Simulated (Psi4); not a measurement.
**PH2 (SMILES [PH2]): UPBE0/def2-TZVP (sweep point 4)**

What is the vertical ionisation energy of PH2 at UPBE0/def2-TZVP (sweep point 4)? 

The results are computed with Psi4 1.11.

4 further runs of the same task are left out: 4 set aside as unsound or not needed.

### Step 1. The system as given

PH2 has 3 atoms, charge 0, and is taken as a doublet. SMILES: `[PH2]`. Geometry: relaxed at PBE0-D4/def2-TZVP.

Bond lengths: P1–H2 1.424 Å, P1–H3 1.424 Å. Angles: H2–P1–H3 91.5°.

### Step 2. The energy at UPBE0/def2-TZVP (sweep point 4)

input.inp reads:

```
memory 1600 MB

molecule m {
  0 2
  P      0.99348572    -0.58462457     0.48794618
  H      0.21663820     1.98702812     0.33400909
  H     -1.21012392    -1.40240355    -0.82197417
  units au
  symmetry c1
}

set {
  basis                def2-TZVP
  reference            uks
  puream               true
  scf_type             pk
  dft_radial_points    50
  dft_spherical_points 194
  maxiter              100
}

e, wfn = energy("pbe0", return_wfn=True)
```

Started as:

```bash
psi4 -n 1 input.inp input.out
```

input.out, cut to the lines that bear on the results:

```text
[...]
  Running in c1 symmetry.
[...]
  Nuclear repulsion =   11.408385686419805
[...]
  Multiplicity = 2
[...]
  Nalpha       = 9
  Nbeta        = 8
[...]
    Number of basis functions: 49
[...]
   @UKS iter   1:  -342.34915698564674   -3.04996e-01   6.81589e-03 DIIS/ADIIS
[...]
   @UKS iter   7:  -342.38061536283078   -5.36560e-08   8.85855e-07 DIIS
[...]
   @S^2 Observed:                7.571456763E-01
[...]
    Orbital Energies [Eh]
    ---------------------
    Alpha Occupied:
       1A    -77.223857     2A     -6.620288     3A     -4.761681
       4A     -4.753883     5A     -4.750860     6A     -0.655604
       7A     -0.399373     8A     -0.322387     9A     -0.265294
    Alpha Virtual:
      10A      0.024948    11A      0.040746    12A      0.182124
      13A      0.189580    14A      0.234419    15A      0.248826
      16A      0.250856    17A      0.255341    18A      0.257121
      19A      0.351006    20A      0.473022    21A      0.531336
      22A      0.591333    23A      1.162481    24A      1.174545
      25A      1.197628    26A      1.212350    27A      1.214664
[...]
  @UKS Final Energy:  -342.38061536283078
   => Energetics <=
    Nuclear Repulsion Energy =             11.4083856864198054
    One-Electron Energy =                -495.6951571521385631
    Two-Electron Energy =                 159.8874766955402151
    DFT Exchange-Correlation Energy =     -17.9813205926522635
    Empirical Dispersion Energy =           0.0000000000000000
    VV10 Nonlocal Energy =                  0.0000000000000000
    Total Energy =                       -342.3806153628307811
[...]
 Multipole Moments:
 ------------------------------------------------------------------------------------
     Multipole            Electronic (a.u.)      Nuclear  (a.u.)        Total (a.u.)
 ------------------------------------------------------------------------------------
 L = 1.  Multiply by 2.5417464519 to convert [e a0] to [Debye]
 Dipole X            :          1.3710743           -1.5940472           -0.2229728
 Dipole Y            :         -0.7282908            0.8467280            0.1184372
 Dipole Z            :          0.0000000            0.0000000            0.0000000
 Magnitude           :                                                    0.2524762
[...]
```

Run time: 3.6 s. Hardware: 1 thread of Intel Xeon at 2.70GHz, shared host; peak memory 0.25 GiB.

### Step 3. The singlet cation

input.dat reads:

```
memory 1600 MB

molecule molecule1 {
  1 1
  P      0.99348572    -0.58462457     0.48794618
  H      0.21663820     1.98702812     0.33400909
  H     -1.21012392    -1.40240355    -0.82197417
  units bohr
  symmetry c1
}

set basis def2-TZVP
set reference rks
set puream true
set scf_type pk
set dft_radial_points 50
set dft_spherical_points 194

e, wfn = energy("pbe0", return_wfn=True)
```

Started as:

```bash
psi4 input.dat output.dat -n 1
```

output.dat, cut to the lines that bear on the results:

```text
[...]
  Running in c1 symmetry.
[...]
  Nuclear repulsion =   11.408385686419805
[...]
  Multiplicity = 1
[...]
  Nalpha       = 8
  Nbeta        = 8
[...]
    Number of basis functions: 49
[...]
   @RKS iter   1:  -342.00542242461114    3.87383e-02   4.71246e-03 DIIS/ADIIS
[...]
   @RKS iter   6:  -342.01319543228061   -1.28027e-08   8.65537e-07 DIIS
[...]
    Orbital Energies [Eh]
    ---------------------
    Doubly Occupied:
       1A    -77.605057     2A     -6.994355     3A     -5.138147
       4A     -5.124876     5A     -5.121794     6A     -0.961809
       7A     -0.700121     8A     -0.623526
[...]
  @RKS Final Energy:  -342.01319543228061
   => Energetics <=
    Nuclear Repulsion Energy =             11.4083856864198054
    One-Electron Energy =                -489.7324580331056723
    Two-Electron Energy =                 154.0650030750864801
    DFT Exchange-Correlation Energy =     -17.7541261606812704
    Empirical Dispersion Energy =           0.0000000000000000
    VV10 Nonlocal Energy =                  0.0000000000000000
    Total Energy =                       -342.0131954322806678
[...]
 Multipole Moments:
 ------------------------------------------------------------------------------------
     Multipole            Electronic (a.u.)      Nuclear  (a.u.)        Total (a.u.)
 ------------------------------------------------------------------------------------
 L = 1.  Multiply by 2.5417464519 to convert [e a0] to [Debye]
 Dipole X            :          1.1896769           -1.5940472           -0.4043703
 Dipole Y            :         -0.6319345            0.8467280            0.2147935
 Dipole Z            :         -0.0000000            0.0000000           -0.0000000
 Magnitude           :                                                    0.4578772
[...]
```

Run time: 3.6 s. Hardware: 1 thread of Intel Xeon at 2.70GHz, shared host; peak memory 0.25 GiB.

### Step 4. Outcome

Level: UPBE0/def2-TZVP (sweep point 4).

```
                                          quantity          value
                         doublet PH2: total energy  -342.38062 Eh
                        doublet PH2: dipole moment         0.64 D
   doublet PH2: HOMO energy (highest over α and β)       -7.22 eV
    doublet PH2: LUMO energy (lowest over α and β)       -3.03 eV
                                 doublet PH2: ⟨S²⟩          0.757
                      singlet cation: total energy  -342.01320 Eh
                       singlet cation: HOMO energy      -16.97 eV
                       singlet cation: LUMO energy      -12.66 eV
                     singlet cation: HOMO–LUMO gap        4.30 eV
vertical ionisation energy (to the singlet cation)       9.998 eV
```

In words: The vertical ionisation energy comes to 10.00 eV (231 kcal/mol). Only the singlet of the ionised species was computed; a triplet could lie lower.
